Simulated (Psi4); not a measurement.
**Si2H6 (disilane) at revPBE/aug-cc-pVDZ**

Aim: the vertical singlet–triplet gap of Si2H6 (disilane) at revPBE/aug-cc-pVDZ, from 2 runs. 

The results are computed with Psi4 1.11.

### 1 The molecule

Si2H6: 8 atoms, total charge 0, spin state singlet. SMILES: `[SiH3][SiH3]`. The shape is that of a PBE0-D4/def2-TZVP optimisation.

Bond lengths: Si1–Si2 2.338 Å, Si1–H3 1.488 Å, Si1–H4 1.488 Å, Si1–H5 1.488 Å, Si2–H6 1.488 Å, Si2–H7 1.488 Å, Si2–H8 1.488 Å. Some angles: Si1–Si2–H6 110.3°, Si1–Si2–H7 110.3°, Si1–Si2–H8 110.3°, Si2–Si1–H3 110.3°, Si2–Si1–H4 110.3°, Si2–Si1–H5 110.3°, H6–Si2–H7 108.7°, H6–Si2–H8 108.7°, H7–Si2–H8 108.7°, H3–Si1–H4 108.7°.

### 2 Energy and gradient at revPBE/aug-cc-pVDZ

input.inp reads:

```
memory 1600 mb

molecule molecule1 {
  0 1
  Si    -0.340500     0.490200    -1.004900
  Si     0.363500    -0.504400     0.991000
  H      0.833900     0.948200    -1.794900
  H     -1.112900    -0.483900    -1.821900
  H     -1.208000     1.664100    -0.717900
  H      1.139000     0.468600     1.806300
  H      1.228100    -1.680500     0.704000
  H     -0.811000    -0.959200     1.782600
  symmetry c1
  no_reorient
  no_com
}

set globals {
  reference rks
  puream true
  e_convergence 1e-09
  d_convergence 1e-08
  scf_type pk
  dft_radial_points 99
  dft_spherical_points 590
}

e = gradient('revpbe/aug-cc-pVDZ')
```

Command:

```console
$ psi4 input.inp input.out -n 1
```

input.out:

```text
Psi4 1.11 release

gradient() will perform analytic gradient computation.

   => Loading Basis Set <=

    Name: AUG-CC-PVDZ
    Role: ORBITAL
    Keyword: BASIS

         ---------------------------------------------------------
                                   SCF
                              RKS Reference
                        1 Threads,   1525 MiB Core
         ---------------------------------------------------------

  ==> Geometry <==

    Molecular point group: c1
    Full point group: C1

    Geometry (in Angstrom), charge = 0, multiplicity = 1:

       Center              X                  Y                   Z               Mass
    ------------   -----------------  -----------------  -----------------  -----------------
         SI          -0.340500000000     0.490200000000    -1.004900000000    27.976926534650
         SI           0.363500000000    -0.504400000000     0.991000000000    27.976926534650
         H            0.833900000000     0.948200000000    -1.794900000000     1.007825032230
         H           -1.112900000000    -0.483900000000    -1.821900000000     1.007825032230
         H           -1.208000000000     1.664100000000    -0.717900000000     1.007825032230
         H            1.139000000000     0.468600000000     1.806300000000     1.007825032230
         H            1.228100000000    -1.680500000000     0.704000000000     1.007825032230
         H           -0.811000000000    -0.959200000000     1.782600000000     1.007825032230

  Running in c1 symmetry.

  Rotational constants: A =      1.42993  B =      0.16934  C =      0.16932 [cm^-1]
  Rotational constants: A =  42868.31843  B =   5076.82240  C =   5076.09209 [MHz]
  Nuclear repulsion =   90.773081159957187

  Charge       = 0
  Multiplicity = 1
  Electrons    = 34
  Nalpha       = 17
  Nbeta        = 17

  ==> Algorithm <==

  SCF Algorithm Type is PK.
  DIIS enabled.
  MOM disabled.
  Fractional occupation disabled.
  Guess Type is SAD.
  Energy threshold   = 1.00e-09
  Density threshold  = 1.00e-08
  Integral threshold = 1.00e-12

  ==> Primary Basis <==

  Basis Set: AUG-CC-PVDZ
    Blend: AUG-CC-PVDZ
    Number of shells: 52
    Number of basis functions: 108
    Number of Cartesian functions: 112
    Spherical Harmonics?: true
    Max angular momentum: 2

  ==> DFT Potential <==

   => LibXC <=

    Version 7.1.2

   => Composite Functional: REVPBE <=

    revPBE GGA Exchange-Correlation Functional

    Deriv               =              1
    GGA                 =           TRUE
    Meta                =          FALSE

    Exchange Hybrid     =          FALSE
    MP2 Hybrid          =          FALSE

   => Exchange Functionals <=

    1.0000   XC_GGA_X_PBE_R

   => Correlation Functionals <=

    1.0000     XC_GGA_C_PBE

   => LibXC Density Thresholds  <==

    XC_GGA_C_PBE:  1.00E-12
    XC_GGA_X_PBE_R:  1.00E-15

   => Molecular Quadrature <=

    Radial Scheme          =       TREUTLER
    Pruning Scheme         =           NONE
    Nuclear Scheme         =       TREUTLER

    Blocking Scheme        =         OCTREE
    BS radius alpha        =              1
    Pruning alpha          =              1
    Radial Points          =             99
    Spherical Points       =            590
    Total Points           =         449446
    Total Blocks           =           3203
    Max Points             =            256
    Max Functions          =            108
    Weights Tolerance      =       1.00E-15

  ==> Integral Setup <==

  Using in-core PK algorithm.
   Calculation information:
      Number of atoms:                   8
      Number of AO shells:              52
      Number of primitives:            148
      Number of atomic orbitals:       112
      Number of basis functions:       108

      Integral cutoff                 1.00e-12
      Number of threads:                 1

  Performing in-core PK
  Using 34650882 doubles for integral storage.
  We computed 948812 shell quartets total.
  Whereas there are 950131 unique shell quartets.

  ==> DiskJK: Disk-Based J/K Matrices <==

    J tasked:                  Yes
    K tasked:                   No
    wK tasked:                  No
    Memory [MiB]:             1037
    Schwarz Cutoff:          1E-12

  Cached 7.7% of DFT collocation blocks in 0.110 [GiB].

  Minimum eigenvalue in the overlap matrix is 2.6293474867E-04.
  Reciprocal condition number of the overlap matrix is 2.7539663302E-05.
    Using symmetric orthogonalization.

  ==> Pre-Iterations <==

  SCF Guess: Superposition of Atomic Densities via on-the-fly atomic UHF (no occupation information).

   -------------------------
    Irrep   Nso     Nmo
   -------------------------
     A        108     108
   -------------------------
    Total     108     108
   -------------------------

  ==> Iterations <==

                        Total Energy        Delta E     RMS |[F,P]|

   @RKS iter SAD:  -581.98088974088728   -5.81981e+02   0.00000e+00
   @RKS iter   1:  -582.34256150437375   -3.61672e-01   3.09261e-03 ADIIS/DIIS
   @RKS iter   2:  -582.37384402930809   -3.12825e-02   2.66083e-03 ADIIS/DIIS
   @RKS iter   3:  -582.44311443623633   -6.92704e-02   4.91305e-04 ADIIS/DIIS
   @RKS iter   4:  -582.44559007534758   -2.47564e-03   7.05419e-05 DIIS
   @RKS iter   5:  -582.44564345495337   -5.33796e-05   1.17800e-05 DIIS
   @RKS iter   6:  -582.44564496436817   -1.50941e-06   6.78457e-07 DIIS
   @RKS iter   7:  -582.44564496875284   -4.38467e-09   7.54950e-08 DIIS
   @RKS iter   8:  -582.44564496881560   -6.27551e-11   6.73587e-09 DIIS
  Energy and wave function converged.

  ==> Post-Iterations <==

   Electrons on quadrature grid:
      Ntotal   =   34.0000000447 ; deviation = 4.474e-08

    Orbital Energies [Eh]
    ---------------------

    Doubly Occupied:

       1A    -65.440627     2A    -65.440622     3A     -5.063963
       4A     -5.063942     5A     -3.469901     6A     -3.469469
       7A     -3.469469     8A     -3.469427     9A     -3.469427
      10A     -3.469320    11A     -0.516398    12A     -0.457436
      13A     -0.325827    14A     -0.325821    15A     -0.302076
      16A     -0.302069    17A     -0.266511

    Virtual:

      18A     -0.022809    19A     -0.019301    20A     -0.014853
      21A     -0.014848    22A      0.008105    23A      0.008108
      24A      0.017274    25A      0.017274    26A      0.020183
      27A      0.026161    28A      0.040126    29A      0.040126
      30A      0.058698    31A      0.083651    32A      0.086713
      33A      0.086713    34A      0.092358    35A      0.092361
      36A      0.112763    37A      0.114949    38A      0.114950
      39A      0.142704    40A      0.155904    41A      0.199527
      42A      0.199528    43A      0.203986    44A      0.244321
      45A      0.250201    46A      0.250202    47A      0.269719
      48A      0.269722    49A      0.280909    50A      0.280910
      51A      0.283868    52A      0.313209    53A      0.313210
      54A      0.324948    55A      0.343596    56A      0.389511
      57A      0.389517    58A      0.401548    59A      0.401551
      60A      0.416445    61A      0.439608    62A      0.450294
      63A      0.450295    64A      0.465453    65A      0.465459
      66A      0.503305    67A      0.514692    68A      0.514693
      69A      0.517079    70A      0.542181    71A      0.565259
      72A      0.565264    73A      0.582194    74A      0.618896
      75A      0.618898    76A      0.624257    77A      0.702111
      78A      0.702114    79A      0.761209    80A      0.768571
      81A      0.768577    82A      0.771486    83A      0.771489
      84A      0.913896    85A      1.085417    86A      1.091541
      87A      1.091543    88A      1.148371    89A      1.148374
      90A      1.151563    91A      1.459901    92A      1.496364
      93A      1.593321    94A      1.593331    95A      1.598818
      96A      1.598819    97A      1.684485    98A      1.693187
      99A      1.798197   100A      1.798207   101A      1.802218
     102A      1.802223   103A      1.828027   104A      1.880365
     105A      1.939921   106A      1.939948   107A      2.026406
     108A      2.026436

    Final Occupation by Irrep:
              A
    DOCC [    17 ]
    NA   [    17 ]
    NB   [    17 ]

  @RKS Final Energy:  -582.44564496881560

   => Energetics <=

    Nuclear Repulsion Energy =             90.7730811599571865
    One-Electron Energy =                -986.4762072678968252
    Two-Electron Energy =                 357.1402920795623572
    DFT Exchange-Correlation Energy =     -43.8828109404384321
    Empirical Dispersion Energy =           0.0000000000000000
    VV10 Nonlocal Energy =                  0.0000000000000000
    Total Energy =                       -582.4456449688155999

Computation Completed

Properties will be evaluated at   0.000000,   0.000000,   0.000000 [a0]

Properties computed using the SCF density matrix

 Multipole Moments:

 ------------------------------------------------------------------------------------
     Multipole            Electronic (a.u.)      Nuclear  (a.u.)        Total (a.u.)
 ------------------------------------------------------------------------------------

 L = 1.  Multiply by 2.5417464519 to convert [e a0] to [Debye]
 Dipole X            :         -0.7391085            0.7390719           -0.0000366
 Dipole Y            :          0.4564087           -0.4563689            0.0000398
 Dipole Z            :          0.4467755           -0.4467313            0.0000443
 Magnitude           :                                                    0.0000699

 ------------------------------------------------------------------------------------

	total time  =         39 seconds =       0.65 minutes

         ------------------------------------------------------------
                                   SCF GRAD
         ------------------------------------------------------------

  ==> Geometry <==

    Molecular point group: c1
    Full point group: C1

    Geometry (in Angstrom), charge = 0, multiplicity = 1:

       Center              X                  Y                   Z               Mass
    ------------   -----------------  -----------------  -----------------  -----------------
         SI          -0.340500000000     0.490200000000    -1.004900000000    27.976926534650
         SI           0.363500000000    -0.504400000000     0.991000000000    27.976926534650
         H            0.833900000000     0.948200000000    -1.794900000000     1.007825032230
         H           -1.112900000000    -0.483900000000    -1.821900000000     1.007825032230
         H           -1.208000000000     1.664100000000    -0.717900000000     1.007825032230
         H            1.139000000000     0.468600000000     1.806300000000     1.007825032230
         H            1.228100000000    -1.680500000000     0.704000000000     1.007825032230
         H           -0.811000000000    -0.959200000000     1.782600000000     1.007825032230

  Nuclear repulsion =   90.773081159957187

  ==> Basis Set <==

  Basis Set: AUG-CC-PVDZ
    Blend: AUG-CC-PVDZ
    Number of shells: 52
    Number of basis functions: 108
    Number of Cartesian functions: 112
    Spherical Harmonics?: true
    Max angular momentum: 2

  ==> DirectJKGrad: Integral-Direct SCF Gradients <==

    Gradient:                    1
    J tasked:                  Yes
    K tasked:                   No
    wK tasked:                  No
    Integrals threads:           1
    Schwarz Cutoff:          1E-12

  ==> DFT Potential <==

   => LibXC <=

    Version 7.1.2

   => Composite Functional: REVPBE <=

    revPBE GGA Exchange-Correlation Functional

    Deriv               =              1
    GGA                 =           TRUE
    Meta                =          FALSE

    Exchange Hybrid     =          FALSE
    MP2 Hybrid          =          FALSE

   => Exchange Functionals <=

    1.0000   XC_GGA_X_PBE_R

   => Correlation Functionals <=

    1.0000     XC_GGA_C_PBE

   => LibXC Density Thresholds  <==

    XC_GGA_C_PBE:  1.00E-12
    XC_GGA_X_PBE_R:  1.00E-15

   => Molecular Quadrature <=

    Radial Scheme          =       TREUTLER
    Pruning Scheme         =           NONE
    Nuclear Scheme         =       TREUTLER

    Blocking Scheme        =         OCTREE
    BS radius alpha        =              1
    Pruning alpha          =              1
    Radial Points          =             99
    Spherical Points       =            590
    Total Points           =         449446
    Total Blocks           =           3203
    Max Points             =            256
    Max Functions          =            108
    Weights Tolerance      =       1.00E-15

  -Total Gradient:
     Atom            X                  Y                   Z
    ------   -----------------  -----------------  -----------------
       1       -0.000570834829     0.000784914224    -0.001574134127
       2        0.000551490683    -0.000764216766     0.001596828766
       3       -0.005967662646    -0.002406316067     0.004170794237
       4        0.004008728889     0.004931945494     0.004313709803
       5        0.004491968941    -0.006083753601    -0.001345191690
       6       -0.004025144648    -0.004937215599    -0.004317225083
       7       -0.004470910428     0.006078018133     0.001344139397
       8        0.005982378002     0.002396618456    -0.004188927689

	total time  =         35 seconds =       0.58 minutes

    Psi4 run time: 0:01:14.00
```

Run time: 76 s. Hardware: 1 thread of Intel Xeon Platinum 8259CL at 2.50GHz (Skylake/Cascade Lake), shared host; peak memory 0.69 GiB.

(Part 1 of 2 ends here.)
